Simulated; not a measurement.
**Nudged elastic band run: H₈SSi₂**

Input file:

```yaml
crystal:
  periodic: [false, false, false]
  atoms:
    - { symbol: Si, position_ang: [0.410714, -0.066524, 0.025227] }
    - { symbol: Si, position_ang: [0.246339, -0.061001, 2.378466] }
    - { symbol: H, position_ang: [-0.666383, -1.144473, 2.851206] }
    - { symbol: H, position_ang: [1.590206, -0.303631, 2.988235] }
    - { symbol: H, position_ang: [-0.260934, 1.247559, 2.883699] }
    - { symbol: H, position_ang: [1.827299, -0.312907, -0.385869] }
    - { symbol: H, position_ang: [-0.020908, 1.238618, -0.55206] }
    - { symbol: H, position_ang: [-0.427338, -1.155032, -0.560303] }
    - { symbol: S, position_ang: [-3.08898, 0.479546, 0.951044] }
    - { symbol: H, position_ang: [-3.198483, -0.710747, 0.318748] }
    - { symbol: H, position_ang: [-3.289533, -0.084209, 2.163709] }
basis:
  gaussian: { orbitals: def2-SVP }
hamiltonian:
  xc: b3lyp
  dispersion: d4
neb:
  order_check: false
  images: 9
  f_tol: 0.05
  max_iterations: 60
  final_atoms:
    - { symbol: Si, position_ang: [-0.40593665, 0.20201775, -0.8449725] }
    - { symbol: Si, position_ang: [-0.33508365, -0.39304774, 3.30121388] }
    - { symbol: H, position_ang: [-0.7506434, -0.57946913, 4.72156326] }
    - { symbol: H, position_ang: [1.10173979, -0.76271109, 3.15336248] }
    - { symbol: H, position_ang: [-0.54205777, 1.02278816, 2.89551668] }
    - { symbol: H, position_ang: [0.5545355, -0.01323477, 0.27581303] }
    - { symbol: H, position_ang: [0.09981453, 1.27810512, -1.73889184] }
    - { symbol: H, position_ang: [-0.53945865, -1.07253628, -1.60676381] }
    - { symbol: S, position_ang: [-2.31733344, 0.91514678, -0.13582498] }
    - { symbol: H, position_ang: [-2.58318529, -0.18507234, 0.60697914] }
    - { symbol: H, position_ang: [-1.16039199, -1.28478747, 2.43410668] }
  initial_path:
    images:
      - { positions_ang: [[0.410714, -0.066524, 0.025227], [0.246339, -0.061001, 2.378466], [-0.666383, -1.144473, 2.851206], [1.590206, -0.303631, 2.988235], [-0.260934, 1.247559, 2.883699], [1.827299, -0.312907, -0.385869], [-0.020908, 1.238618, -0.55206], [-0.427338, -1.155032, -0.560303], [-3.08898, 0.479546, 0.951044], [-3.198483, -0.710747, 0.318748], [-3.289533, -0.084209, 2.163709]] }
      - { positions_ang: [[0.33340436, -0.04990942, 0.02303717], [0.19063782, -0.04726666, 2.41950181], [-0.80289361, -1.00094574, 2.88912357], [1.4691676, -0.42470441, 3.00864782], [-0.16167304, 1.26880633, 2.92329564], [1.74404253, -0.24119137, -0.39700218], [-0.15200761, 1.23002986, -0.53831348], [-0.46761885, -1.16135262, -0.54634524], [-2.93644579, 0.37710429, 0.90852826], [-3.16813784, -0.75211935, 0.24048175], [-2.92647657, -0.07125191, 2.13114689]] }
      - { positions_ang: [[0.25609472, -0.03329485, 0.02084734], [0.13493663, -0.03353231, 2.46053762], [-0.93940422, -0.85741847, 2.92704115], [1.34812921, -0.54577782, 3.02906063], [-0.06241207, 1.29005367, 2.96289227], [1.66078606, -0.16947574, -0.40813536], [-0.28310721, 1.22144172, -0.52456696], [-0.50789971, -1.16767324, -0.53238748], [-2.78391158, 0.27466257, 0.86601252], [-3.13779269, -0.7934917, 0.1622155], [-2.56342015, -0.05829483, 2.09858477]] }
      - { positions_ang: [[0.17878508, -0.01668027, 0.01865751], [0.07923545, -0.01979797, 2.50157343], [-1.07591483, -0.71389121, 2.96495872], [1.22709081, -0.66685124, 3.04947345], [0.03684889, 1.311301, 3.00248891], [1.5775296, -0.0977601, -0.41926855], [-0.41420682, 1.21285358, -0.51082044], [-0.54818056, -1.17399386, -0.51842972], [-2.63137736, 0.17222086, 0.82349678], [-3.10744753, -0.83486405, 0.08394925], [-2.20036372, -0.04533774, 2.06602266]] }
      - { positions_ang: [[0.10147544, -6.569e-05, 0.01646768], [0.02353427, -0.00606363, 2.54260924], [-1.21242545, -0.57036394, 3.0028763], [1.10605242, -0.78792465, 3.06988626], [0.13610985, 1.33254834, 3.04208554], [1.49427313, -0.02604447, -0.43040173], [-0.54530642, 1.20426544, -0.49707392], [-0.58846142, -1.18031448, -0.50447196], [-2.47884315, 0.06977915, 0.78098104], [-3.07710237, -0.8762364, 0.005683], [-1.83730729, -0.03238065, 2.03346054]] }
      - { positions_ang: [[0.0241658, 0.01654889, 0.01427785], [-0.03216692, 0.00767072, 2.58364505], [-1.34893606, -0.42683668, 3.04079387], [0.98501402, -0.90899806, 3.09029908], [0.23537082, 1.35379567, 3.08168218], [1.41101666, 0.04567116, -0.44153491], [-0.67640603, 1.19567729, -0.4833274], [-0.62874227, -1.1866351, -0.4905142], [-2.32630894, -0.03266257, 0.73846529], [-3.04675722, -0.91760875, -0.07258324], [-1.47425087, -0.01942357, 2.00089843]] }
      - { positions_ang: [[-0.06185469, 0.05364266, -0.15757222], [-0.09275026, -0.07247297, 2.72715882], [-1.22927752, -0.45736317, 3.37694775], [1.00835917, -0.87974067, 3.10291176], [0.0798851, 1.28759417, 3.04444908], [1.23972043, 0.03388998, -0.29806532], [-0.52116192, 1.21216286, -0.73444029], [-0.61088555, -1.16381534, -0.71376413], [-2.32451384, 0.1568993, 0.56360724], [-2.95404283, -0.77110147, 0.06332923], [-1.41147909, -0.27249635, 2.08754008]] }
      - { positions_ang: [[-0.14787518, 0.09073643, -0.32942229], [-0.15333361, -0.15261666, 2.87067258], [-1.10961899, -0.48788966, 3.71310163], [1.03170433, -0.85048327, 3.11552444], [-0.07560062, 1.22139267, 3.00721598], [1.0684242, 0.02210879, -0.15459574], [-0.36591781, 1.22864843, -0.98555318], [-0.59302882, -1.14099557, -0.93701405], [-2.32271874, 0.34646117, 0.38874918], [-2.86132844, -0.62459419, 0.19924171], [-1.34870732, -0.52556913, 2.17418173]] }
      - { positions_ang: [[-0.23389567, 0.1278302, -0.50127236], [-0.21391696, -0.23276035, 3.01418635], [-0.98996046, -0.51841615, 4.04925551], [1.05504948, -0.82122588, 3.12813712], [-0.23108634, 1.15519117, 2.96998288], [0.89712797, 0.0103276, -0.01112615], [-0.21067369, 1.24513399, -1.23666606], [-0.5751721, -1.11817581, -1.16026397], [-2.32092364, 0.53602304, 0.21389113], [-2.76861406, -0.4780869, 0.33515418], [-1.28593554, -0.77864191, 2.26082338]] }
      - { positions_ang: [[-0.31991616, 0.16492397, -0.67312243], [-0.2745003, -0.31290405, 3.15770012], [-0.87030193, -0.54894264, 4.38540938], [1.07839464, -0.79196849, 3.1407498], [-0.38657206, 1.08898967, 2.93274978], [0.72583174, -0.00145358, 0.13234344], [-0.05542958, 1.26161956, -1.48777895], [-0.55731537, -1.09535604, -1.38351389], [-2.31912854, 0.72558491, 0.03903307], [-2.67589967, -0.33157962, 0.47106666], [-1.22316376, -1.03171469, 2.34746503]] }
      - { positions_ang: [[-0.40593665, 0.20201775, -0.8449725], [-0.33508365, -0.39304774, 3.30121388], [-0.7506434, -0.57946913, 4.72156326], [1.10173979, -0.76271109, 3.15336248], [-0.54205777, 1.02278816, 2.89551668], [0.5545355, -0.01323477, 0.27581303], [0.09981453, 1.27810512, -1.73889184], [-0.53945865, -1.07253628, -1.60676381], [-2.31733344, 0.91514678, -0.13582498], [-2.58318529, -0.18507234, 0.60697914], [-1.16039199, -1.28478747, 2.43410668]] }
```

Command:

```bash
$ dft run input.yaml --threads 2 --pin off --max-ram 3072MiB --backend cpu --events-out ev --progress --plain --runs-dir out
```

Output, in part (warnings, iteration lines, the closing report on the highest movable image, with atoms numbered from 0):

```
NEB end point (image 0): max|allowed force component| = 3.613e-3 eV/Å (the criterion of neb.relax_end_points is 1.000e-2)
NEB end point (image 10): max|allowed force component| = 1.811e-2 eV/Å (the criterion of neb.relax_end_points is 1.000e-2)
NEB iter   1: max|band force component| = 1.143e1 eV/Å  barrier→ = 5.8223 eV  barrier← = 6.2549 eV  Δτ_max = 0.2000 Å  (245 SCF iters)
NEB iter   2: max|band force component| = 4.119e0 eV/Å  barrier→ = 3.5938 eV  barrier← = 4.0265 eV  Δτ_max = 0.1998 Å  (234 SCF iters)
NEB iter   3: max|band force component| = 1.980e0 eV/Å  barrier→ = 2.9452 eV  barrier← = 3.3779 eV  Δτ_max = 0.2000 Å  (220 SCF iters)
NEB iter   4: max|band force component| = 1.900e0 eV/Å  barrier→ = 2.5662 eV  barrier← = 2.9989 eV  Δτ_max = 0.2000 Å  (222 SCF iters)
NEB iter   5: max|band force component| = 1.866e0 eV/Å  barrier→ = 2.2368 eV  barrier← = 2.6695 eV  Δτ_max = 0.2000 Å  (216 SCF iters)
NEB iter   6: max|band force component| = 2.313e0 eV/Å  barrier→ = 2.2154 eV  barrier← = 2.6480 eV  Δτ_max = 0.1033 Å  (215 SCF iters)
NEB iter   7: max|band force component| = 9.675e-1 eV/Å  barrier→ = 2.3278 eV  barrier← = 2.7605 eV  Δτ_max = 0.2000 Å  (206 SCF iters)
NEB iter   8: max|band force component| = 8.011e-1 eV/Å  barrier→ = 2.4747 eV  barrier← = 2.9074 eV  Δτ_max = 0.1975 Å  (212 SCF iters)
NEB iter   9: max|band force component| = 8.497e-1 eV/Å  barrier→ = 2.3921 eV  barrier← = 2.8247 eV  Δτ_max = 0.1012 Å  (213 SCF iters)
NEB iter  10: max|band force component| = 6.739e-1 eV/Å  barrier→ = 2.3352 eV  barrier← = 2.7679 eV  CI = image 5  Δτ_max = 0.2000 Å  (197 SCF iters)
NEB iter  11: max|band force component| = 3.692e-1 eV/Å  barrier→ = 2.4722 eV  barrier← = 2.9048 eV  CI = image 5  Δτ_max = 0.1122 Å  (201 SCF iters)
NEB iter  12: max|band force component| = 3.668e-1 eV/Å  barrier→ = 2.4462 eV  barrier← = 2.8789 eV  CI = image 5  Δτ_max = 0.1856 Å  (195 SCF iters)
NEB iter  13: max|band force component| = 2.122e-1 eV/Å  barrier→ = 2.4207 eV  barrier← = 2.8533 eV  CI = image 5  Δτ_max = 0.0952 Å  (202 SCF iters)
NEB iter  14: max|band force component| = 2.435e-1 eV/Å  barrier→ = 2.3939 eV  barrier← = 2.8266 eV  CI = image 5  Δτ_max = 0.0483 Å  (195 SCF iters)
NEB iter  15: max|band force component| = 2.354e-1 eV/Å  barrier→ = 2.3864 eV  barrier← = 2.8190 eV  CI = image 5  Δτ_max = 0.0484 Å  (195 SCF iters)
NEB iter  16: max|band force component| = 2.125e-1 eV/Å  barrier→ = 2.3765 eV  barrier← = 2.8092 eV  CI = image 5  Δτ_max = 0.0967 Å  (195 SCF iters)
NEB iter  17: max|band force component| = 1.380e-1 eV/Å  barrier→ = 2.3598 eV  barrier← = 2.7925 eV  CI = image 5  Δτ_max = 0.1921 Å  (191 SCF iters)
NEB iter  18: max|band force component| = 1.732e-1 eV/Å  barrier→ = 2.3351 eV  barrier← = 2.7678 eV  CI = image 5  Δτ_max = 0.0968 Å  (198 SCF iters)
NEB iter  19: max|band force component| = 1.249e-1 eV/Å  barrier→ = 2.3264 eV  barrier← = 2.7591 eV  CI = image 5  Δτ_max = 0.0969 Å  (193 SCF iters)
NEB iter  20: max|band force component| = 7.334e-2 eV/Å  barrier→ = 2.3182 eV  barrier← = 2.7509 eV  CI = image 5  Δτ_max = 0.0484 Å  (191 SCF iters)
NEB iter  21: max|band force component| = 6.953e-2 eV/Å  barrier→ = 2.3143 eV  barrier← = 2.7469 eV  CI = image 5  Δτ_max = 0.0484 Å  (194 SCF iters)
NEB iter  22: max|band force component| = 5.440e-2 eV/Å  barrier→ = 2.3114 eV  barrier← = 2.7440 eV  CI = image 5  Δτ_max = 0.0964 Å  (191 SCF iters)
NEB iter  23: max|band force component| = 8.218e-2 eV/Å  barrier→ = 2.3081 eV  barrier← = 2.7408 eV  CI = image 5  Δτ_max = 0.0482 Å  (190 SCF iters)
NEB iter  24: max|band force component| = 8.310e-2 eV/Å  barrier→ = 2.3068 eV  barrier← = 2.7395 eV  CI = image 5  Δτ_max = 0.0481 Å  (191 SCF iters)
NEB iter  25: max|band force component| = 7.722e-2 eV/Å  barrier→ = 2.3062 eV  barrier← = 2.7388 eV  CI = image 5  Δτ_max = 0.0481 Å  (189 SCF iters)
NEB iter  26: max|band force component| = 6.942e-2 eV/Å  barrier→ = 2.3057 eV  barrier← = 2.7384 eV  CI = image 5  Δτ_max = 0.0959 Å  (190 SCF iters)
NEB iter  27: max|band force component| = 4.778e-2 eV/Å  barrier→ = 2.3059 eV  barrier← = 2.7386 eV  CI = image 5  Δτ_max = 0.0000 Å  (394 SCF iters)
Total energy: -26711.97166616 eV, -981.6468527066 hartree
Atom 0 at    -0.275380     0.113004     0.021155 Å, force     0.024870    -0.046879    -0.021093 eV/Å
Atom 1 at    -0.108912    -0.006271     2.654851 Å, force    -0.003914     0.008236     0.007831 eV/Å
Atom 2 at    -1.168626    -0.070618     3.703550 Å, force    -0.000939    -0.000639     0.001246 eV/Å
Atom 3 at     0.746390    -1.222547     2.714108 Å, force     0.000397    -0.001982    -0.002197 eV/Å
Atom 4 at     0.688711     1.241286     2.797263 Å, force     0.002918     0.000810     0.002652 eV/Å
Atom 5 at     1.189591     0.107585     0.420615 Å, force    -0.009824     0.007804    -0.001025 eV/Å
Atom 6 at    -0.487436     1.476543    -0.520020 Å, force    -0.020690    -0.000249     0.003145 eV/Å
Atom 7 at    -0.366891    -1.089627    -0.844331 Å, force     0.014677     0.000476    -0.010777 eV/Å
Atom 8 at    -2.864549    -0.033999     0.325722 Å, force    -0.014589     0.032185     0.009238 eV/Å
Atom 9 at    -2.868725    -1.385375     0.418138 Å, force     0.021449    -0.000474    -0.007434 eV/Å
Atom 10 at    -1.362175    -0.002781     1.371051 Å, force    -0.014354     0.000712     0.018415 eV/Å
Dipole moment:     0.397352    -0.137705     0.192702 e Å
```

The run converged. Neighbouring images differ by up to 1.8 eV, so the band resolves the path poorly. A vibrational analysis at the climbing image gives one clearly imaginary mode, 1135i cm⁻¹: a first-order saddle point. The orbitals stay closed-shell, which can raise the energy where a bond breaks towards radicals; this wasn't checked here.

Final band (atoms are numbered from 1 in the order of the input):

```
image  path coordinate (Å)  energy (kcal/mol)  Si1–Si2 (Å)  S9–H11 (Å)  Si1–S9 (Å)
    0                 0.00                0.0         2.36        1.35        3.66
    1                 1.10                0.2         2.36        1.35        3.66
    2                 2.20                0.6         2.35        1.35        3.73
    3                 3.30                1.2         2.36        1.35        3.71
    4                 4.40               10.9         2.38        1.36        3.24
    5                 5.50               53.2         2.64        1.83        2.61
    6                 6.71               10.5         3.31        2.33        2.22
    7                 7.91               -8.3         3.93        2.82        2.16
    8                 9.12               -9.7         4.26        3.32        2.16
    9                10.33               -9.7         4.19        3.43        2.16
   10                11.54              -10.0         4.19        3.58        2.16
```

The run took 8.2 min on 2 threads of Arm Neoverse V1 (shared host), peak memory 0.2 GiB.
